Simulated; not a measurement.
A nudged elastic band was laid between two geometries of C₂H₅Si (8 atoms, charge 0, multiplicity 2).

Level of theory: UKS PBE0-D4/def2-SVP.

```yaml
movable_images: 7
climbing_image: yes
spring: 5.0 eV/Å²
optimiser: quadratic models (default)
start_path: through a guess of the saddle point
force_threshold: 0.03 eV/Å
iteration_limit: 60
end_points: relaxed
```

First end point:

```xyz
8
Properties=species:S:1:pos:R:3
C -0.932 0.707 -0.694
C 0.181 0.577 0.053
Si 0.655 -0.954 0.969
H -1.623 -0.127 -0.855
H -1.195 1.653 -1.179
H 0.821 1.460 0.180
H 2.132 -1.145 1.080
H -0.038 -2.172 0.447
```

Last end point:

```xyz
8
Properties=species:S:1:pos:R:3
C -0.650 0.525 -0.728
C 0.428 0.358 0.214
Si 0.593 -1.029 1.531
H -1.093 -0.341 -1.226
H -1.119 1.500 -0.875
H 0.920 1.289 0.529
H 1.256 -0.305 -0.227
H -0.337 -1.997 0.783
```

**Question.** What changes between the two ends?

**Answer.** Bonds broken: Si3–H7. Bonds formed: C2–H7.

**Question.** Give the energies along the band, and the barrier.

**Answer.** The run converged. The highest image is number 5 of 0 to 8, 44.6 kcal/mol above the first end and 13.1 kcal/mol above the last; the last end lies 31.4 kcal/mol above the first. A vibrational analysis at the climbing image gives one clearly imaginary mode, 1457i cm⁻¹: a first-order saddle point.

| image | path coordinate (Å) | energy (kcal/mol) | Si3–H7 (Å) | C2–H7 (Å) |
| --- | --- | --- | --- | --- |
| 0 | 0.00 | 0.0 | 1.49 | 2.80 |
| 1 | 0.43 | 0.5 | 1.49 | 2.78 |
| 2 | 0.86 | 2.6 | 1.49 | 2.66 |
| 3 | 1.28 | 8.6 | 1.49 | 2.42 |
| 4 | 1.71 | 23.6 | 1.50 | 2.03 |
| 5 | 2.14 | 44.6 | 1.62 | 1.55 |
| 6 | 2.48 | 34.9 | 1.82 | 1.22 |
| 7 | 2.81 | 31.9 | 1.97 | 1.16 |
| 8 | 3.15 | 31.4 | 2.01 | 1.15 |

**Question.** What is the geometry of the highest image?

**Answer.** 
```xyz
8
Properties=species:S:1:pos:R:3
C -0.753 0.582 -0.637
C 0.227 0.418 0.343
Si 0.754 -1.135 1.248
H -1.408 -0.249 -0.915
H -0.877 1.523 -1.183
H 0.815 1.318 0.579
H 1.492 -0.409 0.007
H -0.251 -2.049 0.558
```

**Question.** What are the harmonic wavenumbers there?

**Answer.** 1457i, 287, 374, 448, 625, 761, 825, 874, 991, 1087, 1240, 1327, 1480, 1728, 2069, 3133, 3146, 3258 cm⁻¹.

The run took 2.3 min on 2 threads of Arm Neoverse V1, with other jobs on the host, peak memory 0.18 GiB.
